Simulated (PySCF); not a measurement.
C3H3F3.
Atom-mapped SMILES: `[F:1]/[CH:2]=[CH:3]/[CH:4]([F:5])[F:6]` (hydrogens: H7 on C2; H8 on C3; H9 on C4)

The same species was optimised twice, with GFN2-xTB and with PBE0-D3(BJ)/def2-SVP (PySCF), and the same property calculations (PySCF, gas phase) were run on both structures.

| coordinate | GFN2-xTB | PBE0-D3(BJ)/def2-SVP | change |
| --- | --- | --- | --- |
| F1–C2 (Å) | 1.331 | 1.323 | -0.008 |
| C2=C3 (Å) | 1.320 | 1.328 | +0.008 |
| C3–C4 (Å) | 1.496 | 1.490 | -0.006 |
| C4–F5 (Å) | 1.358 | 1.354 | -0.004 |
| C4–F6 (Å) | 1.353 | 1.353 | 0.000 |
| F5–C4–F6 (°) | 106.3 | 107.9 | +1.6 |
| C3–C4–F6 (°) | 112.1 | 111.1 | -1.0 |
| F1–C2–C3 (°) | 121.6 | 122.3 | +0.7 |
| C2–C3–C4 (°) | 122.7 | 122.2 | -0.5 |
| C3–C4–F5 (°) | 110.6 | 110.1 | -0.5 |
| C2–C3–C4–F5 (°) | -120 | -122 | -2 |

Rotational constants: A = 8599, B = 1863, C = 1620 MHz (GFN2-xTB) against A = 8542, B = 1881, C = 1630 MHz (PBE0-D3(BJ)/def2-SVP). Point groups within 0.08 Å: C1 and C1.

On the GFN2-xTB structure: F1s of F1 (eV) 693.67 [delta-SCF UKS SCAN, pcX-2 on the ionised atom, pcseg-1 elsewhere, spin-free X2C]; C1s of C2 (eV) 293.66 [delta-SCF UKS SCAN, pcX-2 on the ionised atom, pcseg-1 elsewhere, spin-free X2C]; C1s of C3 (eV) 291.38 [delta-SCF UKS SCAN, pcX-2 on the ionised atom, pcseg-1 elsewhere, spin-free X2C]; C1s of C4 (eV) 296.18 [delta-SCF UKS SCAN, pcX-2 on the ionised atom, pcseg-1 elsewhere, spin-free X2C]; F1s of F5 (eV) 693.20 [delta-SCF UKS SCAN, pcX-2 on the ionised atom, pcseg-1 elsewhere, spin-free X2C].

What do these properties become on the PBE0-D3(BJ)/def2-SVP structure?

| property | level | on GFN2-xTB | on PBE0-D3(BJ)/def2-SVP | change |
| --- | --- | --- | --- | --- |
| F1s of F1 (eV) | delta-SCF UKS SCAN, pcX-2 on the ionised atom, pcseg-1 elsewhere, spin-free X2C | 693.67 | 693.76 | +0.09 |
| C1s of C2 (eV) | delta-SCF UKS SCAN, pcX-2 on the ionised atom, pcseg-1 elsewhere, spin-free X2C | 293.66 | 293.65 | -0.01 |
| C1s of C3 (eV) | delta-SCF UKS SCAN, pcX-2 on the ionised atom, pcseg-1 elsewhere, spin-free X2C | 291.38 | 291.36 | -0.02 |
| C1s of C4 (eV) | delta-SCF UKS SCAN, pcX-2 on the ionised atom, pcseg-1 elsewhere, spin-free X2C | 296.18 | 296.18 | 0.00 |
| F1s of F5 (eV) | delta-SCF UKS SCAN, pcX-2 on the ionised atom, pcseg-1 elsewhere, spin-free X2C | 693.20 | 693.25 | +0.05 |

The heavy atoms differ by 0.019 Å rms after alignment. Among bonds between heavy atoms F1–C2 and C2=C3 change most and about equally (-0.008 to +0.008 Å). Changes are differences of the printed values. Neither structure is proved a minimum here.

The values belong to the conformer `[F:1]/[CH:2]=[CH:3]/[CH:4]([F:5])[F:6]`: C2–C3–C4–F5 -122°.

Time and hardware: 3 timed runs behind this (inputs of 9 atoms) took 29 to 58 s of wall time each, on one thread of Arm Neoverse N1 or Intel Xeon Platinum 8259CL. For example: PBE0-D3(BJ)/def2-SVP geometry optimisation, 37 s. The hosts were shared, so the times are rough.
